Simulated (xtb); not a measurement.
xtb input:

```bash
xtb mol.xyz --gfn 1 --sp --chrg -1 --uhf 1
```
mol.xyz:
```
3

O     -1.66114469     0.13057589     0.03706797
C     -0.58344504    -0.40829064    -0.06362926
S      1.04936424     0.08782104     0.00532698
```

**Question.** Predict the final energy.

**Answer.** -10.63947 Eh (GFN1-xTB).
